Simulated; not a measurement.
NaCl, closed-shell singlet (the spin of the measured ground state), most abundant isotopes (22.9898 and 34.9689 u). Constants from fifth-degree fits in 1/R to seven points on the lowest solution found; no spin–orbit coupling, no relativity up to Kr; ω_e x_e and α_e move by some per cent with the fit.

Correlated levels freeze the inner cores; with def2 sets outer-core shells near the valence are correlated too.

Programs: an electronic-structure code (Gaussian basis) for Hartree–Fock, density functionals and correlated methods. Each number belongs to the level named beside it.

At CCSD(T)/def2-QZVPP: B₀ = 0.21658 cm⁻¹, fundamental 367 cm⁻¹.

Question: Taking the state as ¹Σ, work out the ideal-gas entropy and heat capacity at 298.15 K and 1 bar (rigid rotor, harmonic oscillator at the fundamental, no nuclear spin).

Answer: 
Translation: S = R(1.5 ln M + 2.5 ln T − 1.1517) with M = 57.959 u gives 159.49 J/(mol K). Rotation: q = kT/(σhcB₀) = 956.8 with σ = 1 and hc/k = 1.43878 cm K, S = R(ln q + 1) = 65.38. Vibration: u = hcν/kT = 1.773, S = R(u/(eᵘ − 1) − ln(1 − e⁻ᵘ)) = 4.56. Sum S° = 229.4 J/(mol K). C_p = 7R/2 + R u² eᵘ/(eᵘ − 1)² = 35.54 J/(mol K).

The program is a first-principles code.
